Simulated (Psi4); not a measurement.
C2H6O, triplet, at the geometry of the source list (a higher spin typed on purpose: for a closed-shell molecule this is an excited state); CCSD(T)/STO-3G run with Psi4.

Here is a job for Psi4.
```
memory 2 GB

molecule mol {
0 3
C    -0.869300    0.226800    0.204600
C     0.390900   -0.354800   -0.427200
O     1.555500    0.358500   -0.078500
H    -1.741900   -0.324600   -0.133500
H    -0.980100    1.270700   -0.076700
H    -0.816500    0.162100    1.290600
H     0.493600   -1.413800   -0.145600
H     0.333900   -0.291700   -1.516100
H     1.633800    0.366700    0.882300
}

set {
  basis sto-3g
  reference uhf
  cc_type df
  mp2_type df
  scf_type df
}

energy('ccsd(t)')
print_variables()
```

It wrote (shortened):

```
Traceback (most recent call last):
  File "psi4", line 375, in <module>
  File "<string>", line 33, in <module>
  File "site-packages/psi4/driver/driver.py", line 461, in energy
  File "site-packages/psi4/driver/task_planner.py", line 255, in task_planner
  File "site-packages/psi4/driver/driver_util.py", line 222, in negotiate_derivative_type
  File "site-packages/psi4/driver/driver_util.py", line 344, in highest_analytic_derivative_available

psi4.driver.p4util.exceptions.MissingMethodError: Method=ccsd(t) is not available for any derivative level under conditions CC_TYPE=DF, REFERENCE=UHF, FREEZE_CORE=FALSE, QC_MODULE=(auto). See https://psicode.org/psi4manual/master/introduction.html#ss-ccsd-prt-pr. Or did you mean? ccsd(at) a-ccsd(t) ccsd(t)_l bccd(t) qcisd(t)

Printing out the relevant lines from the Psithon --> Python processed input file:
    core.set_global_option("BASIS", "sto-3g")
    core.set_global_option("REFERENCE", "uhf")
    core.set_global_option("CC_TYPE", "df")
    core.set_global_option("MP2_TYPE", "df")
    core.set_global_option("SCF_TYPE", "df")
--> energy('ccsd(t)')
    print_variables()

!----------------------------------------------------------------------------------!
!                                                                                  !
!  Method=ccsd(t) is not available for any derivative level under conditions       !
!     CC_TYPE=DF, REFERENCE=UHF, FREEZE_CORE=FALSE, QC_MODULE=(auto). See          !
!     https://psicode.org/psi4manual/master/introduction.html#ss-ccsd-prt-pr. Or   !
!     did you mean? ccsd(at) a-ccsd(t) ccsd(t)_l bccd(t) qcisd(t)                  !
!                                                                                  !
!----------------------------------------------------------------------------------!
```

The input was rejected before any calculation.
